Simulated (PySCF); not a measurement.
We consider rock-salt NaI, described by MP2 in PySCF (GTH pseudopotentials, Gaussian basis).

The cell has the measured lattice parameters. Conventional cell: a = 6.4728 Å, b = 6.4728 Å, c = 6.4728 Å, α = 90.00°, β = 90.00°, γ = 90.00°.

The correlation energy at a fixed k mesh 2×2×2:

```tsv
basis	value (eV/atom)
DZ	-1.5807
TZ	-2.2346
QZ	-2.6096
```

Problem. Taking the value to converge with the cardinal number X as X^(−3), extrapolate from the last two rows.

Solution. With y = y∞ + c/w and weights w = 27 and 64 for the last two rows, y∞ = (w2 y2 − w1 y1)/(w2 − w1) = (64 × -2.6096 − 27 × -2.2346)/37 = -2.8832 eV/atom, which lies 0.2736 beyond the last row. Successive pairs of rows give -2.5099, -2.8832. These two limits lie further apart than the last one lies from the QZ row, so the rows don't yet follow the assumed law, and the limit is only a rough estimate, unsure even in its first decimal.

The other settings are not extrapolated, so this is the limit in one setting alone.
